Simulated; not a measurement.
Dissociation curve of Si₂, singlet (an excited spin state: the ground state is a triplet). Each curve is given relative to its own lowest point between 2.23 and 2.81 Å, where full CI is lowest.

| R / Å | A | B | C | D |
|---|---|---|---|---|
| 2.23 | 2.1 | 2.1 | 1.0 | 1.3 |
| 2.31 | 0.0 | 0.0 | 0.0 | 0.0 |
| 2.40 | 0.5 | 1.0 | 1.3 | 1.9 |
| 2.53 | 5.6 | 6.5 | 7.4 | 9.0 |
| 2.64 | 12.5 | 13.6 | 15.0 | 17.6 |
| 2.81 | 25.7 | 26.2 | 29.0 | 33.5 |
| 3.00 | 41.9 | 40.4 | 45.8 | 52.6 |
| 3.24 | 62.0 | 86.8 | 66.4 | 76.4 |
| 3.56 | 85.9 | 140.6 | 88.8 | 104.8 |
| 3.95 | 109.2 | 159.0 | 103.0 | 133.0 |

Energies in mEh.

### Question
Which curve belongs to which method? The methods are the program with restricted PBE/cc-pVDZ; the program with restricted PBE0/cc-pVDZ; the program with MP2 on RHF/cc-pVDZ, frozen core; unrestricted PBE/cc-pVDZ run with an electronic-structure code.

### Answer
A is RKS-PBE; B is RMP2; C is UKS-PBE; D is RKS-PBE0.

The scan ran from 1.59 to 7.59 Å; beyond the distances shown full CI changes its symmetry label. The restricted form behind RMP2, RKS-PBE0, RKS-PBE keeps the bonding electrons paired and can't separate into open-shell fragments. The RHF reference behind RMP2 has other solutions at 2.81 to 3.24 Å, so the abrupt rise of B after 3.00 Å probably marks a change of reference solution, not a feature of the bond. The T1 diagnostic of CCSD on the restricted reference of RMP2 exceeds 0.045 at 3.24 to 3.95 Å. The unrestricted solution behind UKS-PBE changes between 3.24 and 3.56 Å, which can leave a kink. The unrestricted determinant behind UKS-PBE is spin-contaminated at 2.23 to 3.95 Å (<S²> up to 1.8, against 0.00 for a pure singlet).
